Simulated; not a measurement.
Molecule: C2H8O2S2Si, net charge 0, singlet state. SMILES: CO[Si](S)(S)OC
Geometry: optimised at B3LYP-D3(BJ)/def2-TZVP.

Wanted: enthalpy of formation at 298 K, in kcal/mol. Set-up: valence correlation only; open shells spin-unrestricted; no spin-orbit coupling; dispersion terms only where a functional's name holds one; LANL2DZ with its own core potentials from Na on; non-relativistic. CBS marks a two-point X^-3 extrapolation of the correlation energy; Hartree-Fock from the larger set. Ab initio and DFT rows: single points at B3LYP-D3(BJ) geometries, with unscaled harmonic terms from B3LYP/6-31G* at its own minima, enthalpies of formation by atomisation with measured atoms.

```json
[
 {"species": "CO[Si](S)(S)OC", "coefficient": "+1", "E at B3LYP/LANL2DZ, Eh": "-255.59436", "E at PBE0/def2-TZVPD, Eh": "-1316.97018", "H(298 K) - E, kcal/mol": "74.50"},
 {"species": "C atom", "coefficient": "-2", "E at B3LYP/LANL2DZ, Eh": "-37.85342", "E at PBE0/def2-TZVPD, Eh": "-37.80543", "H(298 K) - E, kcal/mol": "-"},
 {"species": "H atom", "coefficient": "-8", "E at B3LYP/LANL2DZ, Eh": "-0.49891", "E at PBE0/def2-TZVPD, Eh": "-0.50104", "H(298 K) - E, kcal/mol": "-"},
 {"species": "O atom", "coefficient": "-2", "E at B3LYP/LANL2DZ, Eh": "-75.08172", "E at PBE0/def2-TZVPD, Eh": "-75.01925", "H(298 K) - E, kcal/mol": "-"},
 {"species": "S atom", "coefficient": "-2", "E at B3LYP/LANL2DZ, Eh": "-10.03845", "E at PBE0/def2-TZVPD, Eh": "-397.97420", "H(298 K) - E, kcal/mol": "-"},
 {"species": "Si atom", "coefficient": "-1", "E at B3LYP/LANL2DZ, Eh": "-3.76347", "E at PBE0/def2-TZVPD, Eh": "-289.24952", "H(298 K) - E, kcal/mol": "-"}
]
```

The atoms take no thermal term, since their enthalpies of formation at 0 K are used: the result is the sum of coefficient times E, plus the molecule's thermal term, plus number times (enthalpy of formation minus H(298) - H(0)) over the atoms. Measured values of the atoms (G2/97 table in ASE), kcal/mol:

```tsv
atom	number	enthalpy of formation of the gas at 0 K	H(298) - H(0) of the element's standard state
C	2	169.98	0.25
H	8	51.63	1.01
O	2	58.99	1.04
S	2	65.66	1.05
Si	1	106.60	0.76
```

Coupled cluster is a level with limits of its own, used here on species with T1 under 0.025 (0.045 for open shells) and stable references: CCSD(T)/CBS(cc-pV(T+d)Z,cc-pV(Q+d)Z). Value to compare with, CCSD(T)/CBS(cc-pV(T+d)Z,cc-pV(Q+d)Z): -173.7 kcal/mol. 1 Eh = 627.5095 kcal/mol.

Question: Work the quantity out at each level, and compare with CCSD(T)/CBS(cc-pV(T+d)Z,cc-pV(Q+d)Z).

Answer: 
- B3LYP/LANL2DZ: the sum of coefficient times E is -1.89243 Eh, or -1187.52 kcal/mol; the thermal terms add 74.50; the atoms' measured terms add 1095.38. Result: -17.6 kcal/mol. Its difference against CCSD(T)/CBS(cc-pV(T+d)Z,cc-pV(Q+d)Z) is 156.1 kcal/mol.
- PBE0/def2-TZVPD: the sum of coefficient times E is -2.11458 Eh, or -1326.92 kcal/mol; the thermal terms add 74.50; the atoms' measured terms add 1095.38. Result: -157.0 kcal/mol. Its difference against CCSD(T)/CBS(cc-pV(T+d)Z,cc-pV(Q+d)Z) is 16.7 kcal/mol.
